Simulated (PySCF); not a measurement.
C2F4. Atoms are numbered in the order given.

```xyz
6

F      0.0000     1.1015    -1.3868
C      0.0000     0.0000    -0.6660
F      0.0000    -1.1015    -1.3868
C      0.0000     0.0000     0.6660
F      0.0000    -1.1015     1.3868
F      0.0000     1.1015     1.3868
```

The structure is a stationary point at B3LYP-D3(BJ)/def2-SVP.

Method: PySCF with PBE0/def2-TZVP.

Atomic charges (e):

```json
[
 {"atom": "F1", "meta-Löwdin": "-0.23", "Mulliken": "-0.14", "Löwdin": "0.24", "IAO": "?"},
 {"atom": "C2", "meta-Löwdin": "0.45", "Mulliken": "0.28", "Löwdin": "-0.48", "IAO": "?"},
 {"atom": "F3", "meta-Löwdin": "-0.23", "Mulliken": "-0.14", "Löwdin": "0.24", "IAO": "?"},
 {"atom": "C4", "meta-Löwdin": "0.45", "Mulliken": "0.28", "Löwdin": "-0.48", "IAO": "?"},
 {"atom": "F5", "meta-Löwdin": "-0.23", "Mulliken": "-0.14", "Löwdin": "0.24", "IAO": "?"},
 {"atom": "F6", "meta-Löwdin": "-0.23", "Mulliken": "-0.14", "Löwdin": "0.24", "IAO": "?"}
]
```

Q: What belongs in the gaps? (The exact figures need the calculation; the answer reports its results.)

A: 
- F1, IAO: -0.24
- C2, IAO: 0.47
- F3, IAO: -0.24
- C4, IAO: 0.47
- F5, IAO: -0.24
- F6, IAO: -0.24

Computed Mayer and Wiberg (Löwdin basis) orders of the bonds:
| bond | Mayer | Wiberg |
|---|---|---|
| F1–C2 | 1.13 | 1.82 |
| C2–F3 | 1.13 | 1.82 |
| C2–C4 | 1.80 | 1.90 |
| C4–F5 | 1.13 | 1.82 |
| C4–F6 | 1.13 | 1.82 |
